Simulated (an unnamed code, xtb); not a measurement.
**C3H3O: 7 structures ranked**

7 gas-phase structures of C3H3O, found in a search over its isomers (lower ones may exist). Each was relaxed with GFN2-xTB; where two conformers were screened, the lower at r2SCAN-D4/def2-SVP is listed:

A. `[CH2]C#CO`, a doublet
B. `[CH]=C=CO`, a doublet
C. `C[C]=C=O`, a doublet
D. `O=C1[CH]C1`, a doublet
E. `[CH2]C=C=O`, a doublet
F. `[CH]1C=CO1`, a doublet
G. a doublet given by its coordinates

G (Å):

| atom | x (Å) | y (Å) | z (Å) |
| --- | --- | --- | --- |
| C | -1.8180 | 4.6127 | -0.3910 |
| C | -1.2751 | 3.5711 | -0.9016 |
| C | -0.6496 | 2.4699 | -1.4539 |
| O | -0.5001 | 1.3740 | -0.9191 |
| H | -1.2566 | 5.3509 | 0.1686 |
| H | -2.8747 | 4.8330 | -0.4827 |
| H | -0.2688 | 2.6587 | -2.4792 |

Close contacts (Å): C1–C2 1.28, C2–C3 1.38, C3–O4 1.23, C1–H5 1.08, C1–H6 1.08, C3–H7 1.11.

Q: Make a reasoned guess at their ranking by r2SCAN-D4/def2-SVP single-point energy.

A: Calculated order at r2SCAN-D4/def2-SVP: E (0.000), C (0.396), G (0.898), B (1.148), D (1.201), F (1.383), A (1.415) eV. Less than 1 kcal/mol parts F and A, so the order within that pair means little.

Energies above the lowest of each column, in eV; the last columns are at BLYP-D3(BJ)/def2-SVP geometries and were run for some of them only (a dash: not run or not comparable):

```
structure  GFN2-xTB  HF/STO-3G  r2SCAN-D4/def2-SVP  BLYP-D3(BJ)/def2-SVP  CCSD(T)/def2-SVP
        E     0.000      0.005               0.000                 0.000             0.000
        C     0.038      0.000               0.396                 0.368             0.413
        G     0.869      0.216               0.898                 0.825             0.829
        B     0.894      0.727               1.148                     –                 –
        D     0.734      1.411               1.201                     –                 –
        F     0.955      0.085               1.383                     –                 –
        A     0.908      0.938               1.415                     –                 –
```

Every level run on E puts it lowest or level with the lowest. Flexible structures stand in one conformer each, not always the lowest. Frequencies (BLYP-D3(BJ)/def2-SVP) were run for C, E, G alone. Open shells are spin-unrestricted, some with notable spin contamination.

Over these structures GFN2-xTB departs from r2SCAN-D4/def2-SVP by 0.169 eV on average once a common shift is removed. The r2SCAN-D4/def2-SVP energy: about 3.3 s on a shared host (unnamed code).

Hardware for the timed runs behind this: one thread of Arm Neoverse V2. The machines were shared, and the unnamed code was a development build.
